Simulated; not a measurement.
A run for the program: FCI/6-31G on H2O (SMILES O), a point of a bond scan (R = 1.685 Å).

Input:
```yaml
crystal:
  periodic: [false, false, false]
  atoms:
    - {symbol: O, position_ang: [-0.00055017, 0.11688585, 0.00000000]}
    - {symbol: H, position_ang: [-1.33449863, -0.91216677, 0.00000000]}
    - {symbol: H, position_ang: [1.34302623, -0.89956397, 0.00000000]}
basis:
  gaussian:
    orbitals: 6-31G
magnetization: {spin_polarized: false}
correlation: {method: fci, electrons: outside_noble_gas}
```

It printed:

```
WARN dft: RAYON_NUM_THREADS=2 ignored (pool sized by the plan → 2); use --threads N
Functional definition: HF
integrals: 0.00 GiB planned
219 factors; integrals over basis functions are off by at most 2.3e-8 eV
mean field: 0.04 GiB planned
mean field evaluation 1: about -2054.1168 eV, gradient 4.2e1 eV
mean field evaluation 2: about -2054.1165 eV, gradient 4.2e1 eV
mean field evaluation 4: about -2059.3224 eV, gradient 5.3e0 eV
mean field evaluation 8: about -2059.3946 eV, gradient 6.8e-2 eV
mean field evaluation 16: about -2053.8704 eV, gradient 4.2e1 eV
mean field evaluation 32: about -2053.4689 eV, gradient 5.0e0 eV
mean field -2059.39458728 eV, -75.6813551747 hartree, gradient 8.5e-6 eV, S^2 0.000000; 4 other end points of the search recorded, 0 dependent functions left out; unrestricted orbitals would lower it
unrestricted determinant -2062.31140521 eV, -75.7885462564 hartree, S^2 1.5156
1 core orbitals not correlated
reference -2059.39458728 eV, -75.6813551747 hartree; 4, 4 occupied and 8, 8 virtual orbitals, 219 factors
configuration interaction: 0.07 GiB planned
state -2065.94309162 eV, -75.9220082704 hartree
Total energy: -2065.94309162 eV, -75.9220082704 hartree
```

The run converged.

Cost: roughly 1.3 core-seconds.
